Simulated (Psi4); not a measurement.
**CH2O (SMILES [CH2][O]): U-revTPSS/cc-pwCVTZ (density fitting)**

What is the energy difference between two shapes of CH2O at U-revTPSS/cc-pwCVTZ (density fitting)? 

The results are computed with Psi4 1.11.

3 further runs of the same task are left out: 1 that didn't finish, 2 set aside as unsound or not needed.

### Step 1. The structure to begin with

CH2O has 4 atoms, charge 0, and is taken as a triplet. SMILES: `[CH2][O]`. The shape is that of a GFN2-xTB optimisation.

Bond lengths: C1–O2 1.274 Å, C1–H3 1.103 Å, C1–H4 1.103 Å. Angles: O2–C1–H3 116.8°, O2–C1–H4 116.8°, H3–C1–H4 107.0°.

### Step 2. A single-point energy at U-revTPSS/cc-pwCVTZ (density fitting)

File ch2o.dat:

```
memory 1600 mb

molecule {
  0 3
  C      0.053560    -0.032980    -0.216490
  O      0.971140     0.673500     0.315200
  H     -0.951980     0.417180    -0.270270
  H     -0.072720    -1.057700     0.171560
  symmetry c1
}

set globals {
  basis cc-pwCVTZ
  reference uks
}

e_tot, wfn = energy("revtpss", return_wfn=True)
```

Run with:

```sh
$ psi4 -n 1 ch2o.dat ch2o.out
```

ch2o.out:

```text
[...]
  Running in c1 symmetry.
[...]
  Nuclear repulsion =   30.166843978305476
[...]
  Multiplicity = 3
[...]
  Nalpha       = 9
  Nbeta        = 7
[...]
    Number of basis functions: 114
[...]
   @DF-UKS iter   1:  -114.29022102152334   -2.81424e-01   4.55100e-03 ADIIS/DIIS
[...]
   @DF-UKS iter   8:  -114.41679934923353   -9.17676e-08   7.37261e-07 DIIS
[...]
   @S^2 Observed:                2.005297715E+00
[...]
    Orbital Energies [Eh]
    ---------------------
    Alpha Occupied:
       1A    -18.997351     2A    -10.067317     3A     -1.020804
       4A     -0.615434     5A     -0.469286     6A     -0.434279
       7A     -0.380832     8A     -0.307605     9A     -0.153579
    Alpha Virtual:
      10A      0.043772    11A      0.096495    12A      0.120244
      13A      0.267060    14A      0.273176    15A      0.318450
      16A      0.396154    17A      0.400379    18A      0.432217
      19A      0.484987    20A      0.516080    21A      0.561866
      22A      0.661446    23A      0.679614    24A      0.784271
      25A      0.890185    26A      0.920813    27A      0.936229
[...]
  @DF-UKS Final Energy:  -114.41679934923353
   => Energetics <=
    Nuclear Repulsion Energy =             30.1668439783054758
    One-Electron Energy =                -215.0703335966752547
    Two-Electron Energy =                  85.1480231456094998
    DFT Exchange-Correlation Energy =     -14.6613328764732564
    Empirical Dispersion Energy =           0.0000000000000000
    VV10 Nonlocal Energy =                  0.0000000000000000
    Total Energy =                       -114.4167993492335285
[...]
 Multipole Moments:
 ------------------------------------------------------------------------------------
     Multipole            Electronic (a.u.)      Nuclear  (a.u.)        Total (a.u.)
 ------------------------------------------------------------------------------------
 L = 1.  Multiply by 2.5417464519 to convert [e a0] to [Debye]
 Dipole X            :          1.3977115           -1.9044757           -0.5067643
 Dipole Y            :          0.9326077           -1.2067611           -0.2741535
 Dipole Z            :          0.3313703           -0.2378567            0.0935136
 Magnitude           :                                                    0.5837079
[...]
```

It took 8.4 s on 1 thread of Intel Xeon 6975P-C (Granite Rapids), shared host; peak memory 0.82 GiB.

### Step 3. The distorted shape, same level

File input.inp:

```
memory 1600 mb

molecule {
  0 3
  C
  O 1 R2
  H 1 R3 2 A3
  H 1 R4 3 A4 2 D4

  R2 = 1.339909
  R3 = 0.970991
  A3 = 103.83874
  R4 = 1.100707
  A4 = 127.02799
  D4 = 122.0843
  symmetry c1
}

set {
  reference uks
}

e, wfn = energy('revtpss/cc-pwCVTZ', return_wfn=True)
```

Run with:

```sh
$ psi4 -i input.inp -o input.out -n 1
```

input.out:

```text
[...]
  Running in c1 symmetry.
[...]
  Nuclear repulsion =   29.878628754377861
[...]
  Multiplicity = 3
[...]
  Nalpha       = 9
  Nbeta        = 7
[...]
    Number of basis functions: 114
[...]
   @DF-UKS iter   1:  -114.25444321816985   -3.03696e-01   4.89627e-03 DIIS/ADIIS
[...]
   @DF-UKS iter   9:  -114.39966790173386   -2.46802e-08   4.93803e-07 DIIS
[...]
   @S^2 Observed:                2.004969645E+00
[...]
    Orbital Energies [Eh]
    ---------------------
    Alpha Occupied:
       1A    -18.999517     2A    -10.058884     3A     -1.003028
       4A     -0.623568     5A     -0.490394     6A     -0.410863
       7A     -0.368754     8A     -0.320954     9A     -0.164771
    Alpha Virtual:
      10A      0.048154    11A      0.100401    12A      0.110447
      13A      0.266778    14A      0.279952    15A      0.294345
      16A      0.353730    17A      0.428318    18A      0.476205
      19A      0.499092    20A      0.511282    21A      0.590720
      22A      0.665070    23A      0.710231    24A      0.774719
      25A      0.833381    26A      0.941621    27A      0.958740
[...]
  @DF-UKS Final Energy:  -114.39966790173386
   => Energetics <=
    Nuclear Repulsion Energy =             29.8786287543778606
    One-Electron Energy =                -214.4755338962325197
    Two-Electron Energy =                  84.8869736315943584
    DFT Exchange-Correlation Energy =     -14.6897363914735735
    Empirical Dispersion Energy =           0.0000000000000000
    VV10 Nonlocal Energy =                  0.0000000000000000
    Total Energy =                       -114.3996679017338636
[...]
 Multipole Moments:
 ------------------------------------------------------------------------------------
     Multipole            Electronic (a.u.)      Nuclear  (a.u.)        Total (a.u.)
 ------------------------------------------------------------------------------------
 L = 1.  Multiply by 2.5417464519 to convert [e a0] to [Debye]
 Dipole X            :          0.3637975           -0.6509729           -0.2871754
 Dipole Y            :         -0.0529999            0.1639844            0.1109845
 Dipole Z            :          1.4205214           -1.7966635           -0.3761421
 Magnitude           :                                                    0.4860763
[...]
```

It took 9 s on 1 thread of Intel Xeon 6975P-C (Granite Rapids), shared host; peak memory 0.83 GiB.

### Step 4. Summary of results

Level: U-revTPSS/cc-pwCVTZ (density fitting).

```
                                           quantity          value
                          first shape: total energy  -114.41680 Eh
                         first shape: dipole moment         1.48 D
    first shape: HOMO energy (highest over α and β)       -4.18 eV
                                  first shape: ⟨S²⟩          2.005
                      distorted shape: total energy  -114.39967 Eh
                     distorted shape: dipole moment         1.24 D
distorted shape: HOMO energy (highest over α and β)       -4.48 eV
                              distorted shape: ⟨S²⟩          2.005
             energy change with the atoms displaced       0.466 eV
```

In words: With the atoms displaced the energy rises by 0.47 eV (10.8 kcal/mol). The first shape isn't relaxed at this level, so the change isn't measured from a minimum.
